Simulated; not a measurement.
bcc Fe

Computed with PBE (plane waves, PAW).

Run with plane-wave cutoff 500 eV, 24×24×1 k mesh (along the axes of the cell as run), Fermi–Dirac smearing 0.1 eV, scalar-relativistic PAW data made under PBE.

Cell: relaxed at this level.

| Quantity | Value |
|---|---|
| surface energy of the (110) face | 2.50 J/m² |
| work function of the (110) face | 4.79 eV |

The slab of 6 atoms is relaxed and unreconstructed.

Computed values are for the static lattice.

The result took around 40 core-minutes (rough).
